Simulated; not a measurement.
Molecular dynamics of C4H5ClO

Input file:

```yaml
crystal:
  periodic: [false, false, false]
  atoms:
    - { symbol: C, position_ang: [-0.48922, -1.29295, -0.727122] }
    - { symbol: C, position_ang: [-0.116641, -0.129269, -0.131956] }
    - { symbol: C, position_ang: [1.041511, -0.020089, 0.863754] }
    - { symbol: C, position_ang: [-0.924648, 1.113804, -0.504733] }
    - { symbol: O, position_ang: [-1.873948, 1.193163, -1.310009] }
    - { symbol: Cl, position_ang: [-0.33328, 2.663572, 0.425264] }
    - { symbol: H, position_ang: [0.034823, -2.241545, -0.519121] }
    - { symbol: H, position_ang: [-1.332926, -1.322616, -1.439294] }
    - { symbol: H, position_ang: [0.679026, 0.350238, 1.843261] }
    - { symbol: H, position_ang: [1.803291, 0.696565, 0.49778] }
    - { symbol: H, position_ang: [1.512013, -1.010874, 1.002165] }
magnetization:
  spin_polarized: true
basis:
  gaussian: { orbitals: STO-3G }
hamiltonian:
  xc: pbe
md:
  timestep: 0.5
  n_steps: 100
  ensemble: nvt_langevin
  temperature: 2000.0
  initial_velocities: maxwell_boltzmann
  seed: 709096
  friction: 0.05
```

Command:

```bash
$ dft run input.yaml --threads 1 --pin off --max-ram 2048MiB --backend cpu --events-out ev --progress --plain --runs-dir out
```

It starts from a relaxed structure.

Output, in part (one step line in 2, the closing report, with atoms numbered from 0):

```
md step     0: t =     0.00 fs  T =  1818.2 K  F+E_penalty+E_count = -18569.67288498 eV  E_kin = 2.585200 eV  (28 SCF iters)
md step     2: t =     1.00 fs  T =  1930.5 K  F+E_penalty+E_count = -18569.40726097 eV  E_kin = 2.744900 eV  (32 SCF iters)
md step     4: t =     2.00 fs  T =  1747.1 K  F+E_penalty+E_count = -18568.87761283 eV  E_kin = 2.484095 eV  (32 SCF iters)
md step     6: t =     3.00 fs  T =  1401.9 K  F+E_penalty+E_count = -18568.46734764 eV  E_kin = 1.993286 eV  (32 SCF iters)
md step     8: t =     4.00 fs  T =  1313.2 K  F+E_penalty+E_count = -18568.35400218 eV  E_kin = 1.867130 eV  (33 SCF iters)
md step    10: t =     5.00 fs  T =  1319.2 K  F+E_penalty+E_count = -18568.32195790 eV  E_kin = 1.875769 eV  (34 SCF iters)
md step    12: t =     6.00 fs  T =  1182.2 K  F+E_penalty+E_count = -18568.20486706 eV  E_kin = 1.680905 eV  (33 SCF iters)
md step    14: t =     7.00 fs  T =  1006.0 K  F+E_penalty+E_count = -18567.92249110 eV  E_kin = 1.430343 eV  (33 SCF iters)
md step    16: t =     8.00 fs  T =   728.1 K  F+E_penalty+E_count = -18567.72053418 eV  E_kin = 1.035268 eV  (33 SCF iters)
md step    18: t =     9.00 fs  T =   855.9 K  F+E_penalty+E_count = -18567.88028368 eV  E_kin = 1.216993 eV  (32 SCF iters)
md step    20: t =    10.00 fs  T =  1234.7 K  F+E_penalty+E_count = -18568.23762026 eV  E_kin = 1.755507 eV  (32 SCF iters)
md step    22: t =    11.00 fs  T =  1331.9 K  F+E_penalty+E_count = -18568.50948951 eV  E_kin = 1.893731 eV  (31 SCF iters)
md step    24: t =    12.00 fs  T =  1433.9 K  F+E_penalty+E_count = -18568.49105097 eV  E_kin = 2.038736 eV  (32 SCF iters)
md step    26: t =    13.00 fs  T =  1504.3 K  F+E_penalty+E_count = -18568.25423248 eV  E_kin = 2.138924 eV  (32 SCF iters)
md step    28: t =    14.00 fs  T =  1411.2 K  F+E_penalty+E_count = -18568.09919450 eV  E_kin = 2.006478 eV  (30 SCF iters)
md step    30: t =    15.00 fs  T =  1462.0 K  F+E_penalty+E_count = -18568.16162864 eV  E_kin = 2.078781 eV  (32 SCF iters)
md step    32: t =    16.00 fs  T =  1532.7 K  F+E_penalty+E_count = -18568.25536373 eV  E_kin = 2.179256 eV  (31 SCF iters)
md step    34: t =    17.00 fs  T =  1850.7 K  F+E_penalty+E_count = -18568.33682597 eV  E_kin = 2.631504 eV  (31 SCF iters)
md step    36: t =    18.00 fs  T =  1737.5 K  F+E_penalty+E_count = -18568.22637656 eV  E_kin = 2.470539 eV  (31 SCF iters)
md step    38: t =    19.00 fs  T =  1844.9 K  F+E_penalty+E_count = -18568.06550608 eV  E_kin = 2.623210 eV  (32 SCF iters)
md step    40: t =    20.00 fs  T =  2221.4 K  F+E_penalty+E_count = -18568.16248575 eV  E_kin = 3.158470 eV  (32 SCF iters)
md step    42: t =    21.00 fs  T =  2593.5 K  F+E_penalty+E_count = -18568.26742181 eV  E_kin = 3.687603 eV  (32 SCF iters)
md step    44: t =    22.00 fs  T =  2837.8 K  F+E_penalty+E_count = -18568.12970791 eV  E_kin = 4.034977 eV  (32 SCF iters)
md step    46: t =    23.00 fs  T =  3201.2 K  F+E_penalty+E_count = -18567.73732618 eV  E_kin = 4.551676 eV  (33 SCF iters)
md step    48: t =    24.00 fs  T =  2681.9 K  F+E_penalty+E_count = -18567.02435225 eV  E_kin = 3.813220 eV  (35 SCF iters)
md step    50: t =    25.00 fs  T =  2224.9 K  F+E_penalty+E_count = -18566.56011990 eV  E_kin = 3.163564 eV  (36 SCF iters)
md step    52: t =    26.00 fs  T =  2239.2 K  F+E_penalty+E_count = -18566.44314234 eV  E_kin = 3.183864 eV  (36 SCF iters)
md step    54: t =    27.00 fs  T =  2068.9 K  F+E_penalty+E_count = -18566.49678078 eV  E_kin = 2.941713 eV  (35 SCF iters)
md step    56: t =    28.00 fs  T =  2541.6 K  F+E_penalty+E_count = -18566.66578437 eV  E_kin = 3.613855 eV  (34 SCF iters)
md step    58: t =    29.00 fs  T =  2327.3 K  F+E_penalty+E_count = -18566.82204837 eV  E_kin = 3.309118 eV  (33 SCF iters)
md step    60: t =    30.00 fs  T =  2535.1 K  F+E_penalty+E_count = -18567.09993754 eV  E_kin = 3.604489 eV  (32 SCF iters)
md step    62: t =    31.00 fs  T =  2292.9 K  F+E_penalty+E_count = -18567.35861331 eV  E_kin = 3.260167 eV  (32 SCF iters)
md step    64: t =    32.00 fs  T =  2655.9 K  F+E_penalty+E_count = -18567.51590836 eV  E_kin = 3.776306 eV  (32 SCF iters)
md step    66: t =    33.00 fs  T =  2698.2 K  F+E_penalty+E_count = -18567.39785780 eV  E_kin = 3.836507 eV  (32 SCF iters)
md step    68: t =    34.00 fs  T =  2398.2 K  F+E_penalty+E_count = -18567.18360502 eV  E_kin = 3.409861 eV  (32 SCF iters)
md step    70: t =    35.00 fs  T =  2075.5 K  F+E_penalty+E_count = -18567.05493597 eV  E_kin = 2.951087 eV  (32 SCF iters)
md step    72: t =    36.00 fs  T =  2348.2 K  F+E_penalty+E_count = -18567.31353149 eV  E_kin = 3.338795 eV  (33 SCF iters)
md step    74: t =    37.00 fs  T =  2037.1 K  F+E_penalty+E_count = -18567.52454415 eV  E_kin = 2.896412 eV  (32 SCF iters)
md step    76: t =    38.00 fs  T =  1949.9 K  F+E_penalty+E_count = -18567.48788991 eV  E_kin = 2.772481 eV  (33 SCF iters)
md step    78: t =    39.00 fs  T =  1732.9 K  F+E_penalty+E_count = -18567.29148746 eV  E_kin = 2.463949 eV  (34 SCF iters)
md step    80: t =    40.00 fs  T =  1585.5 K  F+E_penalty+E_count = -18567.22717315 eV  E_kin = 2.254429 eV  (34 SCF iters)
md step    82: t =    41.00 fs  T =  1691.6 K  F+E_penalty+E_count = -18567.30362509 eV  E_kin = 2.405228 eV  (34 SCF iters)
md step    84: t =    42.00 fs  T =  1752.7 K  F+E_penalty+E_count = -18567.37783810 eV  E_kin = 2.492127 eV  (33 SCF iters)
md step    86: t =    43.00 fs  T =  1586.1 K  F+E_penalty+E_count = -18567.35100666 eV  E_kin = 2.255158 eV  (34 SCF iters)
md step    88: t =    44.00 fs  T =  1758.1 K  F+E_penalty+E_count = -18567.31464193 eV  E_kin = 2.499727 eV  (34 SCF iters)
md step    90: t =    45.00 fs  T =  1589.8 K  F+E_penalty+E_count = -18567.23145159 eV  E_kin = 2.260412 eV  (34 SCF iters)
md step    92: t =    46.00 fs  T =  1472.4 K  F+E_penalty+E_count = -18566.83311654 eV  E_kin = 2.093599 eV  (34 SCF iters)
md step    94: t =    47.00 fs  T =  1026.6 K  F+E_penalty+E_count = -18566.37152268 eV  E_kin = 1.459734 eV  (38 SCF iters)
md step    96: t =    48.00 fs  T =  1279.1 K  F+E_penalty+E_count = -18566.44947096 eV  E_kin = 1.818706 eV  (34 SCF iters)
md step    98: t =    49.00 fs  T =  1377.2 K  F+E_penalty+E_count = -18566.84368731 eV  E_kin = 1.958144 eV  (34 SCF iters)
md step   100: t =    50.00 fs  T =  1840.3 K  F+E_penalty+E_count = -18567.16219291 eV  E_kin = 2.616662 eV  (32 SCF iters)
Total energy: -18567.16221620 eV, -682.3306261707 hartree
Atom 0 at    -0.303814    -1.406752    -0.552805 Å, force     3.676574     3.171356     3.756145 eV/Å
Atom 1 at     0.126624    -0.128152    -0.049192 Å, force     1.345302    -1.724176     0.440541 eV/Å
Atom 2 at     1.581706     0.019866     0.793824 Å, force    -1.001886     2.297981    -2.888609 eV/Å
Atom 3 at    -0.779548     1.147218    -0.254804 Å, force     2.154490    -0.630655    -0.096845 eV/Å
Atom 4 at    -1.691144     1.000181    -1.085788 Å, force    -1.002876     1.521921     0.155713 eV/Å
Atom 5 at    -0.174427     2.986026     0.710625 Å, force    -0.876353    -2.345197    -1.199576 eV/Å
Atom 6 at     0.370956    -2.106865     0.090027 Å, force    -1.503126    -0.231754    -2.321644 eV/Å
Atom 7 at    -1.074956    -1.580595    -1.311506 Å, force    -0.458309    -0.425194     0.204677 eV/Å
Atom 8 at     1.284252     0.083447     1.877969 Å, force     1.027644     0.095383    -0.574239 eV/Å
Atom 9 at     1.996280     1.008630     0.322655 Å, force    -1.332181    -0.653415     1.780893 eV/Å
Atom 10 at     2.529666    -0.554692     0.495805 Å, force    -2.029277    -1.076250     0.742943 eV/Å
Dipole moment:     0.160783    -0.783426    -0.137673 e Å
```

The run went to its last step. A run of 0.05 ps of so small a system gives no equilibrium averages. Limits of this set-up: minimal basis.

The same pairs are bonded in the first frame and the last. Pairs count as bonded within 1.25 times the sum of covalent radii (0.12 Å more for H–H).

Last frame:

```xyz
11
Properties=species:S:1:pos:R:3
C -0.304 -1.407 -0.553
C 0.127 -0.128 -0.049
C 1.582 0.020 0.794
C -0.779 1.147 -0.255
O -1.691 1.000 -1.086
Cl -0.174 2.986 0.711
H 0.371 -2.107 0.090
H -1.075 -1.581 -1.312
H 1.284 0.083 1.878
H 1.996 1.009 0.323
H 2.530 -0.555 0.496
```

Run time: 6.7 min on 1 CPU thread of a shared host.
